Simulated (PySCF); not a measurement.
Geometry:
```
atom   x (Å)   y (Å)   z (Å)
  C1  -1.393   0.284   0.561
  C2  -0.422  -0.791   0.099
  C3   0.692  -0.267  -0.780
  N4   1.598   0.688  -0.056
  O5   1.792   0.491   1.121
  O6   2.098   1.568  -0.715
  H7  -2.211  -0.154   1.150
  H8  -1.842   0.817  -0.293
  H9  -0.888   1.025   1.199
 H10  -0.952  -1.564  -0.481
 H11   0.029  -1.298   0.966
 H12   0.336   0.283  -1.660
 H13   1.360  -1.073  -1.120
```

Geometry: PBE0-D3(BJ)/def2-SVP; GIAO shifts from PySCF 2.14.0 with density-fitted response routines, gas phase, non-relativistic, averaged over equivalent atoms.

At LC-wPBE/pcSseg-1 (137 basis functions, 16 s wall time on 1 thread of an Arm Neoverse V2, shared host):
```csv
atoms,δ (ppm)
C3,77.5
C2,19.8
C1,11.5
N4,416.4
O5/O6,661.9
H12/H13,3.92
H10/H11,1.75
H7/H8/H9,0.97
```

Shifts are taken against calculated references (same method and geometry level): ¹³C (188.56 ppm), ¹H (31.33 ppm) against TMS; ¹⁵N (267.73 ppm) against NH3; H2O for ¹⁷O (338.72 ppm).

Predict the values at CAM-B3LYP/pcSseg-1 on the same geometry.

Answers


```csv
atoms,δ at CAM-B3LYP/pcSseg-1,change
C3,79.0,+1.5
C2,21.8,+2.0
C1,12.1,+0.6
N4,428.2,+11.8
O5/O6,678.1,+16.2
H12/H13,3.98,+0.06
H10/H11,1.82,+0.07
H7/H8/H9,1.00,+0.03
```

δ = σ(ref) − σ, references computed at the same level: ¹³C (182.45 ppm), ¹H (31.33 ppm) vs TMS; ¹⁵N (267.29 ppm) vs NH3; ¹⁷O (338.55 ppm) against H2O.

The largest change is at O5/O6 (oxygen bonded to N). Cost: 137 basis functions, 11 s wall time on 1 thread of an Arm Neoverse V2, shared host. The order of the carbon signals is the same at both levels.

Unscaled 17O shifts of doubly bonded oxygen tend to come out too high, by tens of ppm or more. Experimental scales use liquid or dissolved standards, which lie at an offset from isolated NH3 (liquid NH3: subtract about 20 ppm) and H2O (liquid H2O: subtract about 36 ppm). Unscaled 15N shifts of sp2 nitrogen come out 20 to 40 ppm too high even then.
